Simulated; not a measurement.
Molecule: thiooxirane, C2H4S, charge 0, multiplicity 1. SMILES: C1CS1
Geometry: optimised at B3LYP-D3(BJ)/def2-TZVP.

Wanted: atomisation energy, in kcal/mol. Set-up: 6-31G* and kin with 6d, 5d where marked; non-relativistic; valence correlation only; no spin-orbit coupling; UHF or UKS for open shells; atomisation electronic, to ground-state atoms; dispersion terms only where a functional's name holds one. Basis-set limits of correlation are two-point, X^-3; Hartree-Fock from the larger set. [CCSD(T)-MP2]/basis is that difference in the basis named. Ab initio and DFT rows: single points at B3LYP-D3(BJ) geometries.

| species | coefficient | E at B3LYP/6-31G*, Eh | E at wB97X-V/def2-TZVPD, Eh |
|---|---|---|---|
| C1CS1 | -1 | -476.78328 | -476.74328 |
| C atom | +2 | -37.84628 | -37.84665 |
| H atom | +4 | -0.50027 | -0.50049 |
| S atom | +1 | -398.10499 | -398.04881 |

Coupled cluster is a level with limits of its own, used here on species with T1 under 0.025 (0.045 for open shells) and stable references: RI-MP2/CBS(cc-pV(T+d)Z,cc-pV(Q+d)Z)+[CCSD(T)-MP2]/cc-pV(T+d)Z. Value to compare with, RI-MP2/CBS(cc-pV(T+d)Z,cc-pV(Q+d)Z)+[CCSD(T)-MP2]/cc-pV(T+d)Z: 625.1 kcal/mol. 1 Eh = 627.5095 kcal/mol.

### Question
Work the quantity out at each level, and compare with RI-MP2/CBS(cc-pV(T+d)Z,cc-pV(Q+d)Z)+[CCSD(T)-MP2]/cc-pV(T+d)Z.

### Answer

- B3LYP/6-31G*: the sum of coefficient times E is 0.98465 Eh, or 617.88 kcal/mol. Result: 617.9 kcal/mol. Its difference against RI-MP2/CBS(cc-pV(T+d)Z,cc-pV(Q+d)Z)+[CCSD(T)-MP2]/cc-pV(T+d)Z is -7.2 kcal/mol.
- wB97X-V/def2-TZVPD: the sum of coefficient times E is 0.99921 Eh, or 627.01 kcal/mol. Result: 627.0 kcal/mol. Its difference against RI-MP2/CBS(cc-pV(T+d)Z,cc-pV(Q+d)Z)+[CCSD(T)-MP2]/cc-pV(T+d)Z is 1.9 kcal/mol.
